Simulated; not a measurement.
in.yaml

```yaml
crystal:
  periodic: [false, false, false]
  atoms:
    - {symbol: Ga, position_ang: [0.000000, 0.266084, 1.711450]}
    - {symbol: Ga, position_ang: [0.000000, 0.262906, -1.608935]}
    - {symbol: P, position_ang: [0.000000, -1.233398, -0.141295]}
    - {symbol: H, position_ang: [0.000000, 1.309756, -2.749404]}
basis:
  gaussian: {orbitals: 6-31G}
magnetization: {spin_polarized: true, initial_magnetization: 3}
correlation: {method: ccsd, electrons: valence, diis_vectors: 12}
```

```sh
$ dft run in.yaml --threads 1 --pin off --events-out ev --progress --plain --max-ram 2393MiB
```

Task: One thing in this input was set wrong on purpose, beside settings that are merely unusual. What is the gravest fault, and what does the program do?

Result: Multiplicity of wrong parity. How the run ends: refused.
```
Error: a molecule whose nuclei and cores have a total charge of 78 cannot have a net charge of 0 together with 3 unpaired electrons
```

Time and hardware: the CCSD/6-31G run behind this (4 atoms in its input) lasted 0.03 s of wall time on one thread of Arm Neoverse V1. The host was shared, so the time is rough. The program was a development build.
